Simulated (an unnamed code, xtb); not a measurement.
Redistribution: C2H3Cl2F + C2H3Cl → CCl3F + C3H6

Species: C2H3Cl2F `CC(F)(Cl)Cl`, singlet; C2H3Cl `C=CCl`, singlet; CCl3F (trichlorofluoromethane) `FC(Cl)(Cl)Cl`, singlet; C3H6 (propene) `C=CC`, singlet. The partners trade CH3 for Cl; both sit on C, so the bond types are kept.

Shapes, held fixed at every level: PBE0-D4/def2-TZVP. Programs: unnamed code, xtb 6.7.1, xtb 6.7.1 later snapshot. The zero-point and thermal change to 298 K, harmonic and unscaled (PBE0-D4/def2-TZVP), is -1.4 kJ/mol.

| level | kind | ΔH(298 K) (kJ/mol) | less CCSD(T)/CBS estimate | core time (sum over the molecules) |
| --- | --- | --- | --- | --- |
| GFN0-xTB | semi-empirical | -14.8 | -59.0 | - |
| PBE-D4/def2-TZVPP | GGA | +38.9 | -5.3 | 17 s |
| r2SCAN-D4/def2-TZVPP | meta-GGA | +44.0 | -0.2 | 34 s |
| PBE0-D4/def2-TZVPP | global hybrid | +42.6 | -1.6 | 21 s |
| r2SCAN0-D4/def2-TZVPP | global hybrid | +45.8 | +1.6 | 34 s |
| B2PLYP/def2-TZVPP | double hybrid | +44.0 | -0.2 | 32 s |
| CCSD(T)/def2-SVP | coupled cluster or CI | +43.1 | -1.1 | 16 s |
| CCSD(T)/CBS estimate | coupled cluster or CI | +44.2 | 0.0 | 8.9 min |

The highest level, CCSD(T)/CBS estimate, gives ΔH(298 K) = +44.2 kJ/mol; the levels span -14.8 to +45.8. They disagree on the sign: 7 of 8 are positive. GFN0-xTB strays far from the other rows. The column of differences is taken from that level and isn't an error. No measured value is set beside it here. The CBS estimate extrapolates MP2 from def2-TZVPP and def2-QZVPP and adds CCSD(T) − MP2 in the triple-zeta set, cores frozen. Core time is wall time times threads, on shared x86 and Arm servers, and rough.

Cost: PBE0-D4/def2-TZVP vibrational analysis in the unnamed code (4 runs, 5 to 9 atoms), 15 to 52 s each on 2 to 4 threads. Each time covers all that its run computed. Some hosts were shared, and the unnamed code was a development build.
